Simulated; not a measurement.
in.yaml

```yaml
crystal:
  periodic: [false, false, false]
  atoms:
    - {symbol: C, position_ang: [0.639771, 0.000000, 1.299713]}
    - {symbol: Mg, position_ang: [-0.334966, 0.000000, -0.556887]}
    - {symbol: H, position_ang: [0.453646, 0.000000, -2.058971]}
basis:
  gaussian: {orbitals: 6-31G}
magnetization: {spin_polarized: false, initial_magnetization: 1}
hamiltonian: {xc: hf, pseudopotentials: {relativity: none}}
scf: {lower_state_search: light}
output: {forces: true, orbitals: {seedname: orbitals}}
```

```sh
$ dft run in.yaml --threads 1 --pin off --events-out ev --progress --plain --max-ram 2393MiB
```

Log:

```
291 factors; integrals over basis functions are off by at most 1.1e-4 eV
mean field evaluation 1: about -6470.0130 eV, gradient 8.3e0 eV
mean field evaluation 2: about -6470.0385 eV, gradient 8.3e0 eV
mean field evaluation 4: about -6470.7429 eV, gradient 1.3e0 eV
mean field evaluation 8: about -6470.7692 eV, gradient 1.5e-3 eV
mean field evaluation 16: about -6470.7509 eV, gradient 4.1e-1 eV
mean field evaluation 32: about -6470.7310 eV, gradient 2.4e-1 eV
mean field evaluation 64: about -6466.0202 eV, gradient 2.0e0 eV
mean field evaluation 96: about -6469.9502 eV, gradient 7.5e-1 eV
mean field evaluation 128: about -6470.7334 eV, gradient 3.4e-1 eV
mean field -6470.76922508 eV, -237.7963829766 hartree, gradient 2.1e-6 eV, S^2 0.750000; 4 other end points of the search recorded, 0 dependent functions left out
the calculation of the forces begins
reference -6470.76922508 eV, -237.7963829766 hartree; 10, 9 occupied and 14, 15 virtual orbitals, 291 factors
Total energy: -6470.76922508 eV, -237.7963829766 hartree
Atom 0 at     0.639771     0.000000     1.299713 Å, force     0.258549    -0.000000     1.310854 eV/Å
Atom 1 at    -0.334966     0.000000    -0.556887 Å, force    -0.020951     0.000000    -0.751869 eV/Å
Atom 2 at     0.453646     0.000000    -2.058971 Å, force    -0.237599    -0.000000    -0.558986 eV/Å
Dipole moment:    -0.951022    -0.000000    -0.169703 e Å
```

Forces (eV/Å):
```
C    0.259  0.000  1.311
Mg  -0.021  0.000 -0.752
H   -0.238  0.000 -0.559
```

Ran on 1 thread of Arm Neoverse V2, shared host: 0.37 s wall, 0.15 GiB peak host memory.
